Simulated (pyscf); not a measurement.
# Four-centre exchange: `[OH][Hf]([OH])([F])[F]` + `[H][H]` → `[OH2]` + `[OH][HfH]([F])[F]`

Gas phase, singlet surface, charge 0. Bonds broken: O1–Hf2, H8–H9. Bonds formed: O1–H8, Hf2–H9. Optimised with ωB97X-D3(BJ)/def2-SVP in PySCF.

Transition state (Å):

```xyz
9

O     -1.1920     1.0385    -0.3450
Hf     0.2307     0.0412     0.9185
O      0.6075     1.1067     2.4577
F      0.6011    -1.8121     1.2523
F      1.5943     0.3875    -0.3955
H     -1.4655     1.9132    -0.6409
H      0.9832     1.5339     3.2263
H     -1.8243     0.4043     0.4038
H     -1.7702    -0.3710     1.1785
```

One imaginary mode, 1065i cm⁻¹; descent along it reached the two sides named, in the forms told below.

```tsv
bond	change	reactant side (Å)	saddle	product side
O1–Hf2	breaks	1.925	2.148	2.345
H8–H9	breaks	0.760	1.097	2.566
O1–H8	forms	2.7	1.167	0.967
Hf2–H9	forms	2.9	2.059	1.866
```

Electronic energies relative to the separated reactants (kcal/mol):

```json
[
 {"level": "ωB97X-D3(BJ)/def2-TZVP", "barrier": "31.0", "reaction energy": "+37.3", "reverse barrier": "-6.3"},
 {"level": "PBE/def2-TZVP", "barrier": "28.2", "reaction energy": "+35.6", "reverse barrier": "-7.4"},
 {"level": "r²SCAN/def2-TZVP", "barrier": "29.4", "reaction energy": "+38.4", "reverse barrier": "-9.1"},
 {"level": "B3LYP-D3(BJ)/def2-TZVP", "barrier": "31.7", "reaction energy": "+36.9", "reverse barrier": "-5.2"},
 {"level": "PBE0-D3(BJ)/def2-TZVP", "barrier": "28.8", "reaction energy": "+35.2", "reverse barrier": "-6.5"},
 {"level": "M06-2X/def2-TZVP", "barrier": "31.8", "reaction energy": "+38.2", "reverse barrier": "-6.4"},
 {"level": "ωB97M-D3(BJ)/def2-TZVP", "barrier": "31.6", "reaction energy": "+35.6", "reverse barrier": "-4.0"}
]
```

With ωB97M-D3(BJ)/def2-TZVP energies and thermal terms (ideal gas, 1 atm, RRHO with modes under 100 cm⁻¹ raised to 100, one conformer, R ln 2 for chiral ones without a mode under 150 cm⁻¹), in kcal/mol:

```json
[
 {"T (K)": "298", "ΔH‡": "32.3", "ΔG‡": "40.5", "ΔH": "+38.0", "ΔG": "+35.9"},
 {"T (K)": "600", "ΔH‡": "31.3", "ΔG‡": "49.3", "ΔH": "+36.7", "ΔG": "+34.3"},
 {"T (K)": "900", "ΔH‡": "31.0", "ΔG‡": "58.4", "ΔH": "+35.8", "ΔG": "+33.3"},
 {"T (K)": "1200", "ΔH‡": "31.1", "ΔG‡": "67.5", "ΔH": "+35.1", "ΔG": "+32.6"}
]
```

On the product side the descent ends in an adduct with a Hf–O contact, 18.7 kcal/mol under the separated species and 12.4 kcal/mol under the saddle at ωB97X-D3(BJ)/def2-TZVP. At ωB97X-D3(BJ)/def2-TZVP, PBE, r²SCAN, B3LYP-D3(BJ), PBE0-D3(BJ), M06-2X, ωB97M-D3(BJ) the saddle lies under the separated products, which points to a path from their complex (located at ωB97X-D3(BJ) alone), and parting the products costs more than the saddle. What is counted as broken (Hf–O) persists as a longer contact in the product adduct; parting that adduct is a step of its own. At the saddle there is also a short H–Hf contact that neither side keeps. This is the saddle that the search found; another between the same sides may lie lower. Elements past Kr carry the def2 core potentials, without spin-orbit coupling.
